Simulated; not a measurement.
## Polycrystal shear modulus of zinc-blende GaAs at several levels of theory

No measured value is used here.

```
level (code)           value (GPa)  cell (Å³/atom)
---------------------  -----------  --------------
LDA                  45.9           21.99
PBE                  40.7           23.70
PBEsol                ___           22.65
PBE-D3(BJ)            ___           22.85
r²SCAN               47.7           22.75
LC-ωPBE              58.1           21.64
PBE0                 48.0           22.87
r²SCAN0               ___           22.41
Hartree–Fock         58.0           23.83
```

Q: Some entries are withheld; supply them.

A: 
- PBEsol, value (GPa): 43.3
- PBE-D3(BJ), value (GPa): 42.6
- r²SCAN0, value (GPa): 51.9

PBE-D3(BJ): the dispersion coefficients are held fixed in the derivatives. Each level is taken at its own relaxed cell. Cutoffs and k meshes differ between the levels. The program's density-functional and Hartree–Fock values are scalar-relativistic unless marked +SOC, with PAW data made under PBE.
